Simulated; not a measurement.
InSe (R3m, No. 160), treated with PBE-D3(BJ) (PAW).

Numerical settings: plane-wave cutoff 520 eV, scalar-relativistic PAW data made under PBE.

Computed at the level's own relaxed cell.

Q: Estimate the lattice constant a and lattice parameter c that the calculation returns.

A: 
* **lattice constant a**: 4.037 Å
* **lattice parameter c**: 24.906 Å

Spin–orbit coupling is not included.

Computed values are for the static lattice.
